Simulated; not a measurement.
Program: an electronic-structure code.

The input (input.yaml):

```yaml
crystal:
  periodic: [false, false, false]
  atoms:
    - { symbol: "N", position_ang: [-0.938213, 0.795949, -1.124182] }
    - { symbol: B, position_ang: [0.113748, 0.76717, -0.206283] }
    - { symbol: Si, position_ang: [0.624777, -0.898382, 0.843574] }
    - { symbol: H, position_ang: [-1.491628, -0.070976, -1.236816] }
    - { symbol: H, position_ang: [-1.395818, 1.663681, -1.339575] }
    - { symbol: H, position_ang: [0.649592, 1.83063, 0.050794] }
    - { symbol: H, position_ang: [0.813319, -2.182148, 0.047348] }
    - { symbol: H, position_ang: [1.957481, -0.823257, 1.673637] }
    - { symbol: H, position_ang: [-0.491151, -1.224902, 1.847603] }
basis:
  gaussian: { orbitals: def2-SVP }
hamiltonian:
  xc: pbe
  dispersion: d4
md:
  timestep: 0.25
  n_steps: 25
  ensemble: nve
  temperature: 1000.0
  initial_velocities: maxwell_boltzmann
  seed: 749685
  masses: [{ species: "N", mass: 0.0 }]
```

Run as:

```bash
$ dft run input.yaml --threads 1 --pin off --max-ram 2048MiB --backend cpu --events-out ev --progress --plain --runs-dir out
```

Question: What does the program answer?

Answer: The program refused the input.

```
Error: invalid value for `md.masses[].mass`: must be finite and > 0; got 0 u
```

The PBE-D4/def2-SVP dynamics run behind this (9 atoms in its input) lasted 0.02 s of wall time on one thread of Arm Neoverse V2. The host was shared, and the program was a development build.
